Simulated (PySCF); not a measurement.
# HNS: geometry

What geometry should HNS (`N=S`) show?

Computed with PySCF 2.14.0, on a single molecule in the gas phase. Atoms count from 0, in the outputs and in this text.

1 further run of the same task is left out (for a known fault of the program).

**1. The molecule as given**

3 atoms, charge 0, multiplicity 1; geometry from: MMFF94s. The atoms were then displaced at random by about 0.03 Å, so the start is not that level's minimum.

Bonds of the start (Å): N0–S1 1.62, N0–H2 1.06.

**2. Relaxing the molecule at PBE0-D3(BJ)/def2-SVP**

What the job is given:

```
{"job": {"xc": "PBE0", "basis": "def2-SVP", "d3": "d3bj", "grid": 1, "shake": 0.03, "kind": "geom"}, "charge": 0, "multiplicity": 1}
N     -0.261340     0.389260     0.012540
S      1.268850    -0.144120    -0.006470
H     -1.023920    -0.342350    -0.025960
```

Started as:

```sh
$ OMP_NUM_THREADS=1 python probes_run.py task.json out
```

This one command runs all jobs of the session in turn.

The program printed:

```text
step   0  E = -453.08609956  max force = 0.050520
step   1  E = -453.08809864  max force = 0.052463
step   2  E = -453.09097108  max force = 0.008883
step   3  E = -453.09119278  max force = 0.001268
step   4  E = -453.09119576  max force = 0.000110
optimisation converged
```

Run time: 2 s. Hardware: 1 thread of Arm Neoverse V1, shared host; peak memory 0.24 GiB.

Step by step:

| step | energy from step 0 (eV) | largest force component (eV/Å) |
| --- | --- | --- |
| 0 | 0.0000 | 2.5978 |
| 1 | -0.0544 | 2.6978 |
| 2 | -0.1326 | 0.4568 |
| 3 | -0.1386 | 0.0652 |
| 4 | -0.1387 | 0.0057 |

Close pairs (by a distance rule), those that changed most:

| bond | before (Å) | after (Å) | change (Å) |
| --- | --- | --- | --- |
| N0–S1 | 1.621 | 1.567 | -0.053 |
| N0–H2 | 1.057 | 1.035 | -0.022 |

The end geometry:

```xyz
3
HNS
N    -0.11185    0.47948    0.01691
S     1.09332   -0.52177   -0.02445
H    -0.99788   -0.05492   -0.01236
```

| at the end point | value |
| --- | --- |
| point group (found at 0.08 Å tolerance) | Cs |
| rotational constants (GHz, main isotopes) | 582.6, 19.428, 18.801 |
| dipole moment (D) | 1.60 |

**3. What came out**

```
                            quantity                     value
                         point group                        Cs
rotational constants (main isotopes)  582.57, 19.43, 18.80 GHz
```

In words: The start was shaken at random, so part of the energy gained undoes that. The optimisation took 4 steps and gained 0.139 eV; among the close pairs (by a distance rule), N0–S1 changed most, from 1.621 to 1.567 Å.
